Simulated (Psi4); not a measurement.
Pair of molecules, SMILES O with SMILES FCl (the first has 3 atoms); geometry from B3LYP-D3(BJ)/def2-TZVP, rigid monomers moved along the line of their centres of mass till O1···Cl5 is 2.20 Å.
(charge 0, multiplicity 1):
```xyz
5

O     -0.32912     0.46415     0.02711
H     -0.71489    -0.33334    -0.35451
H      0.54676     0.55023    -0.36768
F      0.34902    -0.44964     3.73015
Cl     0.04566    -0.03976     2.13985
```

Method: Psi4 1.11 with SAPT0/jun-cc-pV(D+d)Z.

Question: Give the four SAPT terms and the total, and say what mostly holds the pair together.

Answer: electrostatics -1157.6, exchange 1831.0, induction -573.3, dispersion -183.3, total -83.2 meV; the largest attraction is electrostatics.
